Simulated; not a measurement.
Frontier orbitals of C$_{6}$H$_{7}$N, SMILES `Cc1cccnc1`.

```xyz
14

C    -0.9646    1.0935   -1.4827
C    -0.2457    0.3756   -0.3849
C    -0.2483   -1.0114   -0.2874
C     0.4335   -1.6228    0.7487
C     1.1030   -0.8240    1.6646
N     1.1208    0.5005    1.5938
C     0.4607    1.0698    0.5924
H    -2.0346    0.8700   -1.4673
H    -0.5850    0.7975   -2.4642
H    -0.8464    2.1741   -1.3896
H    -0.7824   -1.6073   -1.0212
H     0.4487   -2.7016    0.8493
H     1.6489   -1.2709    2.4909
H     0.4915    2.1570    0.5576
```

The species carries charge 0 and has multiplicity 1. The structure was optimised at the PBE0-D4/def2-TZVP level. Basis def2-TZVPP, the Gaussian-basis code of the program.

A caution on the coupled-cluster cation, which keeps the state that its UHF reference found: spin contamination of the cation.

```json
{"functional": "LDA (SPW92)", "HOMO (eV)": "-5.83", "LUMO (eV)": "-1.95", "gap (eV)": "3.88"}
{"functional": "PBE", "HOMO (eV)": "-5.73", "LUMO (eV)": "-1.70", "gap (eV)": "4.03"}
{"functional": "B97M-V", "HOMO (eV)": "-6.25", "LUMO (eV)": "-1.47", "gap (eV)": "4.78"}
{"functional": "PBE0", "HOMO (eV)": "-7.29", "LUMO (eV)": "-0.77", "gap (eV)": "6.52"}
{"functional": "r2SCAN0", "HOMO (eV)": "-7.44", "LUMO (eV)": "-0.69", "gap (eV)": "6.75"}
{"functional": "ωB97X-V", "HOMO (eV)": "-9.47", "LUMO (eV)": "1.35", "gap (eV)": "10.82"}
{"functional": "ωB97M-V", "HOMO (eV)": "-9.40", "LUMO (eV)": "1.28", "gap (eV)": "10.68"}
```

Problem. What is the vertical ionisation energy at frozen-core CCSD(T)/CBS(def2)? (An estimate is asked.)

Solution. The calculation gave: 9.52 eV (T1 of the cation 0.023).

From PBE to PBE0 the HOMO moves by −1.56 eV and the LUMO by +0.93 eV, and with ωB97M-V by −3.67 and +2.98 eV, so the gap grows from 4.03 to 10.68 eV with exact exchange. A positive LUMO is unbound and depends on the basis. −ε(HOMO) differs from that ionisation energy by −3.79 eV with PBE and −0.12 eV with ωB97M-V.

Wall times of runs on this molecule (14 atoms): wB97X-V/def2-TZVPP single point, 10 s; PBE0-D4/def2-TZVPP single point, 16 s; B97M-V/def2-TZVPP single point, 17 s; wB97M-V/def2-TZVPP single point, 24 s; PBE0-D4/def2-TZVP relaxation, 67 s; PBE0-D4/def2-TZVP vibrational analysis, 2.9 min. They ran on one NVIDIA H100 GPU, with 2 threads of AMD EPYC 7R13. The hosts and some GPUs were shared with other jobs. The program was a development build.
